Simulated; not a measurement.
Input file:

```yaml
crystal:
  periodic: [false, false, false]
  atoms:
    - { symbol: S, position_ang: [-1.6344, 0.263202, -0.699216] }
    - { symbol: Al, position_ang: [-0.021229, -0.099455, 0.807324] }
    - { symbol: S, position_ang: [2.038969, 0.630052, 0.231664] }
    - { symbol: H, position_ang: [-2.611714, -0.326517, 0.050895] }
    - { symbol: H, position_ang: [2.278375, -0.540784, -0.432067] }
magnetization:
  spin_polarized: true
  initial_magnetization: 1
basis:
  gaussian: { orbitals: def2-SVP }
hamiltonian:
  xc: blyp
  dispersion: d4
phonons: {}
```

Command:

```bash
$ dft run input.yaml --threads 1 --pin off --max-ram 2048MiB --backend cpu --events-out ev --progress --plain --runs-dir out
```

Hardware: 1 thread of Arm Neoverse V1 (shared host).

Q: Roughly how long does this run take, and how much memory?

A: 42 s, with a peak of 0.12 GiB, for 0 ionic steps.
